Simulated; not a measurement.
What a trial cell of Zr2Cd relaxes into

All numbers below come from DFT PBE, scalar-relativistic, plane waves, PAW. Cutoff 420 eV, Γ-centred k mesh, Gaussian smearing, no spin polarisation in the final step.

The start puts Zr2Cd on the AlB2 structure type (P6/mmm, No. 191), with Cd in place of Al, Zr in place of B, at a guessed volume.

```yaml
crystal:
  lattice:
    - [4.10760, 0.00000, 0.00000]
    - [-2.05380, 3.55729, 0.00000]
    - [0.00000, 0.00000, 4.43512]
  atoms:
    - { symbol: Zr, position: [0.33333, 0.66667, 0.50000] }
    - { symbol: Zr, position: [0.66667, 0.33333, 0.50000] }
    - { symbol: Cd, position: [0.00000, 0.00000, 0.00000] }
```

Cell and atoms relax at zero pressure; the relaxation can't lower the symmetry of the start. After a coarse first stage the cell is made exact in the group found at 0.06 Å.

The zero of energy is the elements' standard structures at the same level; no fitted shifts are applied.

(1) Which crystal results?

(2) What are its volume, energy, density and gap?

Answers

(1) It keeps P6/mmm (No. 191), but not the shape of the type it started on. Conventional cell: a = 5.139 Å, c = 2.894 Å. Around Zr lie 5 Zr at 2.89–2.97 Å and 6 Cd at 3.30 Å; Cd has 2 Cd at 2.89 Å and 12 Zr at 3.30 Å.

```cif
data_structure
_symmetry_space_group_name_H-M 'P6/mmm'
_symmetry_Int_Tables_number 191
_cell_length_a 5.1389
_cell_length_b 5.1389
_cell_length_c 2.8943
_cell_angle_alpha 90.000
_cell_angle_beta 90.000
_cell_angle_gamma 120.000
_cell_volume 66.19
loop_
_atom_site_label
_atom_site_type_symbol
_atom_site_symmetry_multiplicity
_atom_site_Wyckoff_symbol
_atom_site_fract_x
_atom_site_fract_y
_atom_site_fract_z
_atom_site_occupancy
Zr1 Zr 2 d 0.33333 0.66667 0.50000 1
Cd1 Cd 1 a 0.00000 0.00000 0.00000 1
```

(2) The volume per atom is 22.06 Å³. The density is 7.40 g/cm³, the energy over the elements is 0.16 eV/atom and the gap on the 12×12×16 mesh is 0 eV (a metal).

The final run used a 12×12×16 mesh on its 3-atom cell and 0.10 eV smearing. The k mesh leaves about 4 meV/atom of noise in metals. Symmetry constrained the relaxation, so the result can be a saddle point.

Cost: 4 runs of about 1.7 core-minutes in all, on Intel Xeon 6975P-C (Granite Rapids) (shared hosts).